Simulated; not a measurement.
Program: an electronic-structure code.

Input file:

```yaml
crystal:
  periodic: [false, false, false]
  atoms:
    - { symbol: "N", position_ang: [0.557961, -0.283267, -1.637821] }
    - { symbol: C, position_ang: [-0.084911, -0.022246, -0.553525] }
    - { symbol: C, position_ang: [-0.925394, 0.208009, 0.396494] }
    - { symbol: O, position_ang: [-0.774136, -0.006937, 1.770295] }
    - { symbol: H, position_ang: [1.141742, 0.533211, -1.884654] }
    - { symbol: H, position_ang: [0.084739, -0.42877, 1.909211] }
total_charge: -1
basis:
  gaussian: { orbitals: def2-SVP }
hamiltonian:
  xc: pbe0
neb:
  order_check: false
  images: 0
  f_tol: 0.05
  max_iterations: 8
  initial_path: linear
  final_atoms:
    - { symbol: "N", position_ang: [0.24818464, 0.00250034, -1.33385258] }
    - { symbol: C, position_ang: [0.16498796, -0.08301052, -0.01520186] }
    - { symbol: C, position_ang: [-0.89846403, 0.32126259, 0.86259161] }
    - { symbol: O, position_ang: [-1.84263616, -0.20481513, 1.42867419] }
    - { symbol: H, position_ang: [1.24380434, 0.07912232, -1.57365387] }
    - { symbol: H, position_ang: [1.08412425, -0.1150596, 0.63144252] }
```

Command:

```bash
$ dft run input.yaml --threads 1 --pin off --max-ram 2048MiB --backend cpu --events-out ev --progress --plain --runs-dir out
```

What happens when this is run?

The program refused the input.

```
Error: invalid value for `neb.images`: must be ≥ 1; got 0
```

The PBE0/def2-SVP path search behind this (6 atoms in its input) lasted 0.03 s of wall time on one thread of Arm Neoverse V1. The host was shared, so the time is rough. The program was a development build.
